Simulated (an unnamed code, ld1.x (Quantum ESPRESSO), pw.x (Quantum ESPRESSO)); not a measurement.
**zinc: does the PAW potential hold in the solid?**

- Element: zinc (Zn)
- Generator: ld1.x (Quantum ESPRESSO) 7.5
- Type: PAW
- Functional: PBE
- Relativity: scalar-relativistic
- Frozen core: [Ne]
- Valence charge: 20
- Reference configuration: 3s2 3p6 3d10 4s2 4p0
- Partial waves: 3s (bound): rcut 1.20, rcutus 1.60 bohr; 4s (bound): rcut 1.20, rcutus 1.60 bohr; 3p (bound): rcut 1.34, rcutus 1.66 bohr; 4p (bound, empty): rcut 1.34, rcutus 1.66 bohr; 3d (bound): rcut 1.54, rcutus 1.80 bohr; 3d channel at 2.9 Ry: rcut 1.54, rcutus 1.80 bohr
- Local potential: all-electron potential smoothed inside 1.80 bohr (lloc = -1)
- Core correction: Bessel-smoothed model core, default radius (core density twice the valence density)
- Augmentation charge: PSQ, inside the norm-conserving radii

Atomic tests: cutoffs needed: 45 Ry and 70 Ry (the cutoffs (Ry, on a coarse ladder) from which the occupation-weighted sum of valence levels, in a spherical-Bessel basis at the reference potential, stays within 10 and 1 mRy of its value at 400 Ry); ghost test: no extra level below or beside the all-electron valence levels (s, p, d, f tested) (spherical-Bessel basis up to 400 Ry, 20 bohr box); configuration tests: test run stopped at test 1 of 7 (negative rho).

Crystal test: fcc Zn in pw.x 7.5, no spin, 14³ k-points, Fermi–Dirac smearing 0.01 Ry, cutoffs 85/680 Ry. The reference is all-electron LAPW (unnamed code) with the same functional, mesh and smearing; V0 and B0 come from Birch–Murnaghan fits to the pressures at five volumes. Errors are pseudo minus all-electron; Δ is the rms difference of the E(V) curves that follow from these fits, minima aligned, over ±6 % about the mean V0. Mesh and smearing are coarse, so the numbers serve the comparison and aren't converged zero-temperature values; the lattice is a test structure that the element need not adopt.

```tsv
V (Å³/atom)	P all-electron (GPa)	P pseudo (GPa)
14.479	3.75	345.15
14.860	1.59	332.50
15.241	-0.27	319.57
15.622	-1.85	306.35
16.003	-3.21	291.59
```

All-electron: a0 = 3.931 Å (V0 = 15.18 Å³/atom), B0 = 69.9 GPa.

Pseudopotential: converged, but broken (pressure over 100 GPa off). The pressure does not cross zero within the volumes sampled, so no fit is given. Atomic configuration tests: test run stopped at test 1 of 7 (negative rho). A pressure error of this size marks a broken potential; the numbers have no physical meaning.

Task: At the middle volume, how do free energy and pressure move when the wave cutoff is lowered (ecutrho held at 680 Ry)?

Result:

| cutoff (Ry) | shift of F (meV/atom) | shift of P (GPa) |
| --- | --- | --- |
| 38 | +182.1 | -6.05 |
| 51 | +38.1 | -1.57 |
| 68 | +8.6 | -0.34 |

Input at the middle volume:

```
&control
  calculation='scf', prefix='x', pseudo_dir='./', outdir='./tmp', tstress=.true., disk_io='none'
/
&system
  ibrav=0, nat=1, ntyp=1, ecutwfc=85, ecutrho=680, nbnd=18,
  occupations='smearing', smearing='fd', degauss=0.01
/
&electrons
  conv_thr=1e-09, mixing_beta=0.4, electron_maxstep=70
/
ATOMIC_SPECIES
Zn 1.0 Zn.UPF
CELL_PARAMETERS angstrom
  0.00000000 1.96786132 1.96786132
  1.96786132 0.00000000 1.96786132
  1.96786132 1.96786132 0.00000000
ATOMIC_POSITIONS crystal
Zn 0.0000 0.0000 0.0000
K_POINTS automatic
14 14 14 0 0 0
```

```bash
pw.x < Zn.scf.in > Zn.scf.out
```

Lines of the output:

```
Message from routine setup:
     using ibrav=0 with symmetry is DISCOURAGED, use correct ibrav instead
     lattice parameter (alat)  =       5.2591  a.u.
     unit-cell volume          =     102.8514 (a.u.)^3
     number of electrons       =        20.00
     number of Kohn-Sham states=           18
     kinetic-energy cutoff     =      85.0000  Ry
     charge density cutoff     =     680.0000  Ry
     scf convergence threshold =      1.0E-09
     Exchange-correlation= SLA  PW   PBX  PBC
     number of k points=   104  Fermi-Dirac smearing, width (Ry)=  0.0100
     iteration #  1     ecut=    85.00 Ry     beta= 0.40
     total energy              =    -550.37964950 Ry
     estimated scf accuracy    <       0.06785453 Ry
     iteration #  2     ecut=    85.00 Ry     beta= 0.40
     total energy              =    -550.39987039 Ry
     estimated scf accuracy    <       0.01743080 Ry
     iteration #  3     ecut=    85.00 Ry     beta= 0.40
     total energy              =    -550.40171545 Ry
     estimated scf accuracy    <       0.00139710 Ry
     iteration #  4     ecut=    85.00 Ry     beta= 0.40
     total energy              =    -550.40182400 Ry
     estimated scf accuracy    <       0.00006551 Ry
     iteration #  5     ecut=    85.00 Ry     beta= 0.40
     total energy              =    -550.40184939 Ry
     estimated scf accuracy    <       0.00001760 Ry
     iteration #  6     ecut=    85.00 Ry     beta= 0.40
     total energy              =    -550.40185202 Ry
     estimated scf accuracy    <       0.00000031 Ry
     iteration #  7     ecut=    85.00 Ry     beta= 0.40
     total energy              =    -550.40185213 Ry
     estimated scf accuracy    <          8.0E-09 Ry
     iteration #  8     ecut=    85.00 Ry     beta= 0.40
     total energy              =    -550.40185212 Ry
     estimated scf accuracy    <       0.00000001 Ry
     iteration #  9     ecut=    85.00 Ry     beta= 0.40
     the Fermi energy is    12.8319 ev
!    total energy              =    -550.40185212 Ry
     estimated scf accuracy    <          2.9E-10 Ry
     smearing contrib. (-TS)   =      -0.00118249 Ry
     The total energy is F=E-TS. E is the sum of the following terms:
     one-electron contribution =    -339.79014949 Ry
     hartree contribution      =     178.07471144 Ry
     xc contribution           =     -96.62104435 Ry
     ewald contribution        =    -246.58287656 Ry
     one-center paw contrib.   =     -45.48131067 Ry
     convergence has been achieved in   9 iterations
          total   stress  (Ry/bohr**3)                   (kbar)     P=     3195.75
     Message from routine punch:
     Nothing written, as per user request (disk_io='none')
```

The run at the middle volume (104 k-points, 9 iterations) took about 26 s on one core of a shared host (Neoverse-V2, 192 threads, 742 GiB, load 45).
